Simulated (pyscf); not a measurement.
Thermochemistry of product channels of H₃C–AlH–CH₃ (SMILES [CH3][AlH][CH3]) + HCl (SMILES Cl) on the singlet surface, in kJ/mol, from ωB97M-D3(BJ)/def2-TZVP energies (ideal gas, 1 atm, RRHO with modes under 100 cm⁻¹ raised to 100, one conformer, rotational symmetry number 1 for H₃C–AlH–CH₃ and H₃C–Al(CH₃)–Cl, which leaves out their twofold symmetry, R ln 2 for chiral ones without a mode under 150 cm⁻¹). Optimised with ωB97X-D3(BJ)/def2-SVP in PySCF.

| products | ΔE | ΔH(298 K) | ΔG(298 K) | ΔG(1200 K) |
|---|---|---|---|---|
| CH₄ (SMILES C) + H₃C–AlH–Cl (SMILES [CH3][AlH][Cl]) | -181.7 | -171.7 | -168.2 | -148.7 |
| H₃C–Al(CH₃)–Cl (SMILES [CH3][Al]([CH3])[Cl]) + H₂ (SMILES [H][H]) | -159.7 | -161.2 | -154.4 | -140.0 |

These are energies of the channels, which say nothing of barriers.
